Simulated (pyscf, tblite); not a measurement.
# Routes from HO–Si(F)(F)–F + H•

Candidate steps break at most two bonds and form at most two. Each was searched with GFN2-xTB (tblite) first. Single points on ωB97X-D3(BJ)/def2-SVP structures (PySCF, gas phase). Energies: ωB97M-D3(BJ)/def2-TZVP, kcal/mol, from the separated reactants, doublet surface; ΔG‡ with ideal gas, 1 atm, RRHO with modes under 100 cm⁻¹ raised to 100, one conformer, R ln 2 for chiral ones without a mode under 150 cm⁻¹.

```csv
products,type,ΔE‡,ΔE,ΔG‡ 298 K,ΔG‡ 900 K,ν‡ (cm⁻¹)
F–Si•(F)–F + H₂O,substitution at O,34.2,+19.8,40.7,55.1,1873i
HO–Si•(F)–F + HF,atom transfer,53.0,+27.9,58.2,70.3,1785i
```

Row 1: On the product side the descent ends in a complex, 7.4 kcal/mol under the separated species and 24.9 kcal/mol under the saddle at ωB97X-D3(BJ)/def2-TZVP. Row 2: On the product side the descent ends in a complex, 6.5 kcal/mol under the separated species and 35.7 kcal/mol under the saddle at ωB97X-D3(BJ)/def2-TZVP. 

Candidates for which no direct saddle was found, with how the search ended (this doesn't prove that none exists):
- •O–Si(F)(F)–F + H₂: search stopped unfinished

Plain bond fissions and candidates not yet searched are not listed, and one of them may be faster. Each barrier is that of the saddle found; lower ones may exist.
